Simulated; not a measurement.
**1,2-elimination from carbon**

Start structure (C₃H₇Cl, singlet), relaxed at PBE0-D4/def2-TZVP:

```
atom    x (Å)    y (Å)    z (Å)
 Cl1  -0.2036  -2.0428  -0.6470
  C2  -0.0394  -0.2524  -0.5017
  H3  -0.0428   0.1017  -1.5340
  C4  -1.2329   0.2976   0.2429
  C5   1.2796   0.0743   0.1578
  H6   2.1164  -0.3452  -0.4012
  H7   1.4052   1.1599   0.2079
  H8   1.3094  -0.3226   1.1748
  H9  -2.1662   0.0350  -0.2558
 H10  -1.1619   1.3880   0.2942
 H11  -1.2635  -0.0934   1.2621
```

The step: C₃H₇Cl (CC(C)Cl) → C₃H₆ (C=CC) + HCl; bonds formed: Cl1–H8; bonds broken: Cl1–C2, C5–H8. Program: an electronic-structure code. Basis: def2-TZVPP and def2-QZVPP. Cores are frozen in the correlated methods. Extrapolation: Hartree–Fock as exp(−7.88 √X), correlation as X^−2.97. Energies below are by CCSD(T) at an estimated basis limit (MP2 extrapolated from triple and quadruple zeta, plus CCSD(T) − MP2 in triple zeta).

What are the electronic barrier and the energy of the step, from the start structure to the end structure? (An estimate is asked for; the value comes from the calculation.)

The calculation gives: Barrier 57.19 kcal/mol; step energy 18.28 kcal/mol (uphill); reverse barrier, their difference, 38.91 kcal/mol. Barrier and step energy count from the start structure, the reverse barrier from the end structure.

The saddle point: One imaginary mode of 1301i cm⁻¹.
```tsv
pair	start (Å)	saddle (Å)	end (Å)
Cl1–H8	2.93	1.82	1.30
Cl1–C2	1.80	2.62	3.55
C5–H8	1.09	1.25	2.28
```

Zero-point energy (harmonic, PBE0-D4): ZPE is 59.45 kcal/mol at the start and 54.67 kcal/mol at the saddle, so the barrier goes from 57.19 to 52.41 kcal/mol.

First-order rate constant out of the start structure at 298 K by transition-state theory, with harmonic vibrational free energies alone and no tunnelling: ΔA‡ = 52.10 kcal/mol, so k = (kB T/h) exp(−ΔA‡/kB T) ≈ 10^-25 s⁻¹ (an order of magnitude at best: rotation, the number of equivalent paths and anharmonicity are left out).

No T1 diagnostic of these runs exceeds 0.023.

For scale, one of the runs: CCSD(T)/def2-TZVPP, 233 basis functions, launched by `dft run in.yaml --threads 4 --pin off --events-out ev --progress --plain --max-ram 9574MiB`. The run took 49 s on 4 CPU threads of a Oxide Virtual Turin-like (shared host), with 4.2 GiB of host memory at its peak.
